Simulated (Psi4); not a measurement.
# CF (SMILES [C]F): a chain of runs, part 2 of 3

Psi4 1.11. The steps go on from the part before.

**4. The singlet cation: a geometry optimisation at PBE0/def2-SVPD (density fitting) (run 3)**

File input.in:

```
memory 1600 MB

molecule molecule1 {
  1 1
  C      0.000000     0.000000     0.001819
  F      0.000000     0.000000     1.272117
  units angstrom
  symmetry c1
}

set globals {
  basis def2-SVPD
  reference rks
  geom_maxiter 50
}

optimize('pbe0')
```

Command:

```sh
$ psi4 input.in input.out -n 1
```

input.out:

```text
Psi4 1.11 release

gradient() will perform analytic gradient computation.

   => Loading Basis Set <=

    Name: DEF2-SVPD
    Role: ORBITAL
    Keyword: BASIS

         ---------------------------------------------------------
                                   SCF
                              RKS Reference
                        1 Threads,   1525 MiB Core
         ---------------------------------------------------------

  ==> Geometry <==

    Molecular point group: c1
    Full point group: C_inf_v

    Geometry (in Angstrom), charge = 1, multiplicity = 1:

       Center              X                  Y                   Z               Mass
    ------------   -----------------  -----------------  -----------------  -----------------
         C            0.000000000000     0.000000000000    -0.778544411276    12.000000000000
         F            0.000000000000     0.000000000000     0.491753588724    18.998403162730

  Running in c1 symmetry.

  Rotational constants: A = ************  B =      1.42045  C =      1.42045 [cm^-1]
  Rotational constants: A = ************  B =  42584.04847  C =  42584.04847 [MHz]
  Nuclear repulsion =   22.495169933495923

  Charge       = 1
  Multiplicity = 1
  Electrons    = 14
  Nalpha       = 7
  Nbeta        = 7

  ==> Algorithm <==

  SCF Algorithm Type is DF.
  DIIS enabled.
  MOM disabled.
  Fractional occupation disabled.
  Guess Type is SAD.
  Energy threshold   = 1.00e-08
  Density threshold  = 1.00e-08
  Integral threshold = 1.00e-12

  ==> Primary Basis <==

  Basis Set: DEF2-SVPD
    Blend: DEF2-SVPD
    Number of shells: 17
    Number of basis functions: 43
    Number of Cartesian functions: 47
    Spherical Harmonics?: true
    Max angular momentum: 2

  ==> DFT Potential <==

   => LibXC <=

    Version 7.1.2

   => Composite Functional: PBE0 <=

    PBE0 Hyb-GGA Exchange-Correlation Functional

    Deriv               =              1
    GGA                 =           TRUE
    Meta                =          FALSE

    Exchange Hybrid     =           TRUE
    MP2 Hybrid          =          FALSE

   => Exchange Functionals <=

    0.7500   Perdew, Burke & Ernzerhof

   => Exact (HF) Exchange <=

    0.2500               HF

   => Correlation Functionals <=

    1.0000   Perdew, Burke & Ernzerhof

   => LibXC Density Thresholds  <==

    XC_HYB_GGA_XC_PBEH:  1.00E-15

   => Molecular Quadrature <=

    Radial Scheme          =       TREUTLER
    Pruning Scheme         =           NONE
    Nuclear Scheme         =       TREUTLER

    Blocking Scheme        =         OCTREE
    BS radius alpha        =              1
    Pruning alpha          =              1
    Radial Points          =             75
    Spherical Points       =            302
    Total Points           =          44340
    Total Blocks           =            403
    Max Points             =            256
    Max Functions          =             43
    Weights Tolerance      =       1.00E-15

   => Loading Basis Set <=

    Name: (DEF2-SVPD AUX)
    Role: JKFIT
    Keyword: DF_BASIS_SCF

  ==> Integral Setup <==

  DFHelper Memory: AOs need 0.003 GiB; user supplied 1.064 GiB.
  SCF_SUBTYPE=INCORE selected. In-core MEM_DF algorithm will be used.
  Using in-core AOs.

  ==> MemDFJK: Density-Fitted J/K Matrices <==

    J tasked:                   Yes
    K tasked:                   Yes
    wK tasked:                   No
    Memory [MiB]:              1089
    Algorithm:                 Core
    Schwarz Cutoff:           1E-12
    Mask sparsity (%):       0.0000
    Fitting Condition:        1E-10

   => Auxiliary Basis Set <=

  Basis Set: (DEF2-SVPD AUX)
    Blend: DEF2-UNIVERSAL-JKFIT
    Number of shells: 50
    Number of basis functions: 152
    Number of Cartesian functions: 182
    Spherical Harmonics?: true
    Max angular momentum: 4

  Cached 100.0% of DFT collocation blocks in 0.053 [GiB].

  Minimum eigenvalue in the overlap matrix is 3.8425096611E-03.
  Reciprocal condition number of the overlap matrix is 8.8769393503E-04.
    Using symmetric orthogonalization.

  ==> Pre-Iterations <==

  SCF Guess: Superposition of Atomic Densities via on-the-fly atomic UHF (no occupation information).

   -------------------------
    Irrep   Nso     Nmo
   -------------------------
     A         43      43
   -------------------------
    Total      43      43
   -------------------------

  ==> Iterations <==

                           Total Energy        Delta E     RMS |[F,P]|

   @DF-RKS iter SAD:  -137.17752866440398   -1.37178e+02   0.00000e+00
   @DF-RKS iter   1:  -137.14352492121674    3.40037e-02   4.96768e-03 ADIIS/DIIS
   @DF-RKS iter   2:  -137.14289661016235    6.28311e-04   6.22198e-03 ADIIS/DIIS
   @DF-RKS iter   3:  -137.16441713593960   -2.15205e-02   3.04176e-03 ADIIS/DIIS
   @DF-RKS iter   4:  -137.16996370958654   -5.54657e-03   1.25762e-04 ADIIS/DIIS
   @DF-RKS iter   5:  -137.16997654879680   -1.28392e-05   1.18598e-05 DIIS
   @DF-RKS iter   6:  -137.16997667358393   -1.24787e-07   1.33721e-06 DIIS
   @DF-RKS iter   7:  -137.16997667521645   -1.63251e-09   1.37802e-07 DIIS
   @DF-RKS iter   8:  -137.16997667523160   -1.51488e-11   6.25214e-08 DIIS
   @DF-RKS iter   9:  -137.16997667523427   -2.67164e-12   1.38727e-09 DIIS
  Energy and wave function converged.

  ==> Post-Iterations <==

   Electrons on quadrature grid:
      Ntotal   =   14.0000013564 ; deviation = 1.356e-06

    Orbital Energies [Eh]
    ---------------------

    Doubly Occupied:

       1A    -25.315619     2A    -10.901683     3A     -1.755445
       4A     -1.109065     5A     -0.954443     6A     -0.954443
       7A     -0.819642

    Virtual:

[... 16 lines left out ...]
    Nuclear Repulsion Energy =             22.4951699334959230
[... 3 lines left out ...]
    Empirical Dispersion Energy =           0.0000000000000000
[... 17 lines left out ...]
 Dipole Y            :         -0.0000000            0.0000000           -0.0000000
[... 107 lines left out ...]
	Measures of convergence in internal coordinates in au.
[... 118 lines left out ...]
                           Total Energy        Delta E     RMS |[F,P]|
[... 4 lines left out ...]
   @DF-RKS iter   3:  -137.18589554349589   -1.71586e-02   2.04468e-04 ADIIS/DIIS
[... 3 lines left out ...]
   @DF-RKS iter   7:  -137.18591949552939   -1.03569e-10   3.17990e-08 DIIS
[... 14 lines left out ...]
  @DF-RKS Final Energy:  -137.18591949552999
[... 6 lines left out ...]
    DFT Exchange-Correlation Energy =     -11.5159422767595014
[... 17 lines left out ...]
 Dipole X            :         -0.0000000            0.0000000           -0.0000000
[... 75 lines left out ...]
	                                 ==> Convergence Check <==
[... 69 lines left out ...]
    Weights Tolerance      =       1.00E-15
[... 23 lines left out ...]
   @DF-RKS iter   2:  -137.18335145212859    2.05711e-03   2.32354e-03 ADIIS/DIIS
[... 3 lines left out ...]
   @DF-RKS iter   6:  -137.18657060552076   -7.81483e-10   7.36558e-08 DIIS
[... 14 lines left out ...]
  @DF-RKS Final Energy:  -137.18657060552556
[... 6 lines left out ...]
    DFT Exchange-Correlation Energy =     -11.5389794446966079
[... 17 lines left out ...]
 Dipole X            :          0.0000000            0.0000000            0.0000000
[... 75 lines left out ...]
	                                 ==> Convergence Check <==
[... 69 lines left out ...]
    Weights Tolerance      =       1.00E-15
[... 23 lines left out ...]
   @DF-RKS iter   2:  -137.18566065148269    7.80091e-04   1.38447e-03 ADIIS/DIIS
[... 3 lines left out ...]
   @DF-RKS iter   6:  -137.18680966584961   -1.68882e-10   3.90432e-08 DIIS
[... 14 lines left out ...]
  @DF-RKS Final Energy:  -137.18680966585077
[... 6 lines left out ...]
    DFT Exchange-Correlation Energy =     -11.5264443880501481
[... 17 lines left out ...]
 Dipole X            :         -0.0000000            0.0000000           -0.0000000
[... 75 lines left out ...]
	                                 ==> Convergence Check <==
[... 69 lines left out ...]
    Weights Tolerance      =       1.00E-15
[... 23 lines left out ...]
   @DF-RKS iter   2:  -137.18659555962665    1.76877e-04   6.70488e-04 ADIIS/DIIS
[... 3 lines left out ...]
   @DF-RKS iter   6:  -137.18686434452491   -5.05622e-11   1.66499e-08 DIIS
[... 14 lines left out ...]
  @DF-RKS Final Energy:  -137.18686434452496
[... 6 lines left out ...]
    DFT Exchange-Correlation Energy =     -11.5328046052772972
[... 17 lines left out ...]
 Dipole X            :          0.0000000            0.0000000            0.0000000
[... 75 lines left out ...]
	                                 ==> Convergence Check <==
[... 69 lines left out ...]
    Weights Tolerance      =       1.00E-15
[... 23 lines left out ...]
   @DF-RKS iter   2:  -137.18680113567549    5.31864e-05   3.64409e-04 ADIIS/DIIS
[... 3 lines left out ...]
   @DF-RKS iter   6:  -137.18688064513006   -1.30171e-11   9.08961e-09 DIIS
[... 17 lines left out ...]
    Nuclear Repulsion Energy =             24.7032592907084378
[... 3 lines left out ...]
    Empirical Dispersion Energy =           0.0000000000000000
[... 17 lines left out ...]
 Dipole Y            :         -0.0000000            0.0000000           -0.0000000
[... 76 lines left out ...]
	Measures of convergence in internal coordinates in au.
[... 72 lines left out ...]
   @DF-RKS iter   0:  -137.19088791501846   -1.37191e+02   2.08794e-04
[... 3 lines left out ...]
   @DF-RKS iter   4:  -137.18688650632939   -2.35162e-08   1.11839e-06 DIIS
[... 9 lines left out ...]
    Final Occupation by Irrep:
[... 11 lines left out ...]
    Two-Electron Energy =                  81.1188266903057098
[... 3 lines left out ...]
    Total Energy =                       -137.1868865071838570
[... 56 lines left out ...]
    Weights Tolerance      =       1.00E-15
[... 42 lines left out ...]
	  Convergence Criteria     1.00e-06 *    3.00e-04 *             o    1.20e-03 *             o
[... 39 lines left out ...]
  Charge       = 1
  Multiplicity = 1
  Electrons    = 14
  Nalpha       = 7
  Nbeta        = 7

   => Auxiliary Basis Set <=

  Basis Set: (DEF2-SVPD AUX)
    Blend: DEF2-UNIVERSAL-JKFIT
    Number of shells: 50
    Number of basis functions: 152
    Number of Cartesian functions: 182
    Spherical Harmonics?: true
    Max angular momentum: 4

  Cached 100.0% of DFT collocation blocks in 0.054 [GiB].

  Minimum eigenvalue in the overlap matrix is 2.9119019610E-03.
  Reciprocal condition number of the overlap matrix is 6.5995782393E-04.
    Using symmetric orthogonalization.

  ==> Iterations <==

                           Total Energy        Delta E     RMS |[F,P]|

   @DF-RKS iter   0:  -137.18654715573595   -1.37187e+02   1.76954e-05
   @DF-RKS iter   1:  -137.18688653674786   -3.39381e-04   6.41833e-06 DIIS
   @DF-RKS iter   2:  -137.18688648466303    5.20848e-08   1.14381e-05 DIIS
   @DF-RKS iter   3:  -137.18688656278158   -7.81185e-08   5.35275e-07 DIIS
   @DF-RKS iter   4:  -137.18688656295208   -1.70502e-10   9.46685e-08 DIIS
   @DF-RKS iter   5:  -137.18688656295802   -5.94014e-12   3.66500e-09 DIIS
  Energy and wave function converged.

  ==> Post-Iterations <==

   Electrons on quadrature grid:
      Ntotal   =   13.9999986795 ; deviation = -1.320e-06

    Orbital Energies [Eh]
    ---------------------

    Doubly Occupied:

       1A    -25.352941     2A    -10.872723     3A     -1.845960
       4A     -1.148215     5A     -1.015975     6A     -1.015975
       7A     -0.804377

    Virtual:

       8A     -0.465698     9A     -0.465698    10A     -0.171647
      11A     -0.099417    12A     -0.084300    13A     -0.084300
      14A     -0.044413    15A      0.004998    16A      0.004998
[... 8 lines of this table left out ...]
      41A      3.078548    42A      3.078548    43A      3.708607

    Final Occupation by Irrep:
              A
    DOCC [     7 ]
    NA   [     7 ]
    NB   [     7 ]

  @DF-RKS Final Energy:  -137.18688656295802

   => Energetics <=

    Nuclear Repulsion Energy =             24.7437125018006903
    One-Electron Energy =                -231.5158496691966548
    Two-Electron Energy =                  81.1158348188302369
    DFT Exchange-Correlation Energy =     -11.5305842143922952
    Empirical Dispersion Energy =           0.0000000000000000
    VV10 Nonlocal Energy =                  0.0000000000000000
    Total Energy =                       -137.1868865629580228

Computation Completed

Properties will be evaluated at   0.000000,   0.000000,   0.000000 [a0]

Properties computed using the SCF density matrix

 Multipole Moments:

 ------------------------------------------------------------------------------------
     Multipole            Electronic (a.u.)      Nuclear  (a.u.)        Total (a.u.)
 ------------------------------------------------------------------------------------

 L = 1.  Multiply by 2.5417464519 to convert [e a0] to [Debye]
 Dipole X            :          0.0000000            0.0000000            0.0000000
 Dipole Y            :         -0.0000000            0.0000000           -0.0000000
 Dipole Z            :          0.0306555           -0.4217419           -0.3910864
 Magnitude           :                                                    0.3910864

 ------------------------------------------------------------------------------------

	total time  =          1 seconds =       0.02 minutes

         ------------------------------------------------------------
                                   SCF GRAD
         ------------------------------------------------------------

  ==> Geometry <==

    Molecular point group: c1
    Full point group: C_inf_v

    Geometry (in Angstrom), charge = 1, multiplicity = 1:

       Center              X                  Y                   Z               Mass
    ------------   -----------------  -----------------  -----------------  -----------------
         C            0.000000000000     0.000000000000    -0.707795519009    12.000000000000
         F            0.000000000000     0.000000000000     0.447066322120    18.998403162730

  Nuclear repulsion =   24.743712501800690

   => Molecular Quadrature <=

    Radial Scheme          =       TREUTLER
    Pruning Scheme         =           NONE
    Nuclear Scheme         =       TREUTLER

    Blocking Scheme        =         OCTREE
    BS radius alpha        =              1
    Pruning alpha          =              1
    Radial Points          =             75
    Spherical Points       =            302
    Total Points           =          44338
    Total Blocks           =            404
    Max Points             =            256
    Max Functions          =             43
    Weights Tolerance      =       1.00E-15

  -Total Gradient:
     Atom            X                  Y                   Z
    ------   -----------------  -----------------  -----------------
       1       -0.000000000000    -0.000000000000     0.000005306362
       2       -0.000000000000     0.000000000000    -0.000027273366

	total time  =          0 seconds =       0.00 minutes

    			-----------------------------------------

    			 OPTKING 3.0: for geometry optimizations

    			        with contributions from

    			-----------------------------------------

	                            ===> Fragment 1 <==

	 Z (Atomic Numbers)          Masses                          Geom
	       6.000000            12.000000          0.00000000  0.00000000 -1.33753968
	       9.000000            18.998403          0.00000000  0.00000000  0.84483291

	 - Coordinate -           - BOHR/RAD -       - ANG/DEG -
	 R(1,2)           =         2.182373           1.154862

	        --- Internal Coordinate Step in ANG or DEG, aJ/ANG or AJ/DEG ---
	-------------------------------------------------------------------------------
	           Coordinate      Previous         Force          Change          New
	           ----------      --------        ------          ------        ------
	               R(1,2)       1.15486        0.00013        0.00001       1.15487
	-------------------------------------------------------------------------------

	                                 ==> Convergence Check <==

	Measures of convergence in internal coordinates in au.

	Criteria marked as inactive (o), active & met (*), and active & unmet ( ).

	----------------------------------------------------------------------------------------------
	   Step    Total Energy     Delta E     Max Force     RMS Force      Max Disp      RMS Disp
	----------------------------------------------------------------------------------------------
	  Convergence Criteria     1.00e-06 *    3.00e-04 *             o    1.20e-03 *             o
	----------------------------------------------------------------------------------------------
	     8    -137.18688656   -5.58e-08 *    1.63e-05 *    1.63e-05 o    1.78e-05 *    1.78e-05 o  ~
	----------------------------------------------------------------------------------------------

Next Geometry in Ang
	Fragment 1 (Ang)

	    C   0.0000000000   0.0000000000  -0.7078002293
	    F   0.0000000000   0.0000000000   0.4470710324

    Final optimized geometry and variables:
    Molecular point group: c1
    Full point group: C_inf_v

    Geometry (in Angstrom), charge = 1, multiplicity = 1:

    C            0.000000000000     0.000000000000    -0.707795519009
    F            0.000000000000     0.000000000000     0.447066322120

    Psi4 run time: 0:00:15.09

[set-up sections that repeat, and orbital energies of the middle runs, are left out above]
```

The script printed:

```text
Optimizer: Optimization complete!
```

Wall time 17 s (1 thread of Intel Xeon Platinum 8259CL at 2.50GHz (Skylake/Cascade Lake), shared host); peak memory 0.28 GiB.

Step by step:

| step | energy from the first frame kept (eV) | largest force (eV/Å) |
| --- | --- | --- |
| 0 | 0.0000 | 6.9131 |
| 1 | -0.4338 | 2.0600 |
| 2 | -0.4515 | 1.2967 |
| 3 | -0.4580 | 0.6078 |
| 4 | -0.4595 | 0.3359 |
| 5 | -0.4600 | 0.1711 |
| 6 | -0.4601 | 0.0174 |
| 7 | -0.4601 | 0.0014 |

After the run. Bond lengths: C1–F2 1.155 Å.

**5. The singlet anion: the energy at PBE0/def2-SVPD (density fitting) (run 4)**

File cf.xyz:

```xyz
2
CF
C      0.000000     0.000000     0.001819
F      0.000000     0.000000     1.272117
```

File job.py:

```python
import psi4

psi4.set_memory('1600 MB')
psi4.set_num_threads(1)
psi4.set_output_file('psi4.out', False)

with open('cf.xyz') as f:
    atoms = ''.join(f.readlines()[2:])
m = psi4.geometry('-1 1\n' + atoms + 'symmetry c1')

options = {'basis': 'def2-SVPD'}
psi4.set_options(options)

result, w = psi4.energy('pbe0', molecule=m, return_wfn=True)
print(f'pbe0 energy: {result:.10f} Eh')
```

Command:

```sh
$ python job.py
```

psi4.out (excerpt; [...] marks lines left out):

```text
[...]
  Running in c1 symmetry.
[...]
  Nuclear repulsion =   22.495169933495923
[...]
  Multiplicity = 1
[...]
  Nalpha       = 8
  Nbeta        = 8
[...]
    Number of basis functions: 43
[...]
   @DF-RKS iter   1:  -137.35850665844265   -1.80978e-01   9.46215e-03 ADIIS/DIIS
[...]
   @DF-RKS iter   9:  -137.47527834835219   -2.89029e-08   2.62192e-07 DIIS
[...]
    Orbital Energies [Eh]
    ---------------------
    Doubly Occupied:
       1A    -24.559597     2A    -10.001292     3A     -1.026925
       4A     -0.396097     5A     -0.259179     6A     -0.252201
       7A     -0.078965     8A      0.151292
[...]
  @DF-RKS Final Energy:  -137.47527834835219
   => Energetics <=
    Nuclear Repulsion Energy =             22.4951699334959230
    One-Electron Energy =                -238.5367877755671771
    Two-Electron Energy =                  90.5640696519931936
    DFT Exchange-Correlation Energy =     -11.9977301582741482
    Empirical Dispersion Energy =           0.0000000000000000
    VV10 Nonlocal Energy =                  0.0000000000000000
    Total Energy =                       -137.4752783483521910
[...]
```

On the terminal:

```text
pbe0 energy: -137.4752783484 Eh
```

Run time: 4.2 s. Hardware: 1 thread of Intel Xeon Platinum 8259CL at 2.50GHz (Skylake/Cascade Lake), shared host; peak memory 0.24 GiB.

[end of part 2 of 3]
